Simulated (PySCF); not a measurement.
CH2F2, triplet, at the geometry of the source list (a higher spin typed on purpose: for a closed-shell molecule this is an excited state).

Input for PySCF:
```python
from pyscf import gto, scf, dft

mol = gto.M(
    atom='''
F    -1.066300   -0.744400   -0.067500
C    -0.002300    0.074600    0.008200
F     1.109400   -0.676100   -0.088800
H    -0.008300    0.572800    0.987100
H    -0.032500    0.773100   -0.839000
''',
    basis='def2-sv(p)',
    charge=0,
    spin=2,
    verbose=4,
)

mf = dft.UKS(mol)
mf.xc = 'lda,vwn'
mf.kernel()
mf.analyze()
```

What does this run give for the <S^2>, nuclear repulsion energy, HOMO energy, dipole moment, number of basis functions?


The <S^2> comes out as 2.001 and the nuclear repulsion energy is 77.8198 Eh. The HOMO energy comes out as -0.15 eV and the dipole moment is 0.92 D. The number of basis functions is 46.

These values belong to the state on which the SCF converged, which isn't shown to be the lowest.
